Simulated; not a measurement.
Start from `FC1COC1` and change one atom or group to get `C1COC1`.

PBE0-D4/def2-TZVP geometries, multiplicity 1.

```
                                        property  `FC1COC1`
               HOMO energy (PBE/def2-TZVPP) / eV      -5.99
            HOMO–LUMO gap (PBE0/def2-TZVPP) / eV       8.76
size of the dipole moment (B3LYP/def2-TZVPP) / D       1.11
             HOMO–LUMO gap (PBE/def2-TZVPP) / eV       6.10
              HOMO energy (PBE0/def2-TZVPP) / eV      -7.61
           LUMO energy (ωB97M-V/def2-TZVPP) / eV       2.86
```

Task: What does the change do to each property? (Estimate.)

Result: The calculation gave: 
| property | `C1COC1` | shift |
| --- | --- | --- |
| HOMO energy (PBE/def2-TZVPP) / eV | -5.55 | 0.44 |
| HOMO–LUMO gap (PBE0/def2-TZVPP) / eV | 8.53 | -0.23 |
| size of the dipole moment (B3LYP/def2-TZVPP) / D | 1.91 | 0.80 |
| HOMO–LUMO gap (PBE/def2-TZVPP) / eV | 6.12 | 0.02 |
| HOMO energy (PBE0/def2-TZVPP) / eV | -7.14 | 0.47 |
| LUMO energy (ωB97M-V/def2-TZVPP) / eV | 2.84 | -0.02 |

With PBE0 the HOMO rises by 0.47 eV and the LUMO rises by 0.24 eV, so the gap narrows by about 0.23 eV. PBE moves the HOMO by 0.44 eV and ωB97M-V by 0.49 eV. Dipoles are sizes alone; their direction can turn.

B3LYP here is the variant with VWN-RPA as its local correlation; programs differ in this.

Positive LUMOs are unbound, so they and the gaps depend on the basis.

Wall-clock times of runs on species here (10 atoms): PBE0-D4/def2-TZVPP single point (2 runs), 1.4 to 1.6 s each; B97M-V/def2-TZVPP single point, 6 s; wB97M-V/def2-TZVPP single point (2 runs), 6 to 6.5 s each; PBE0-D4/def2-TZVP relaxation (2 runs), 7.5 to 18 s each; PBE0-D4/def2-TZVP vibrational analysis, 60 s. They ran on 4 threads of Arm Neoverse V2. The hosts were shared, so the times are rough. The program was a development build.
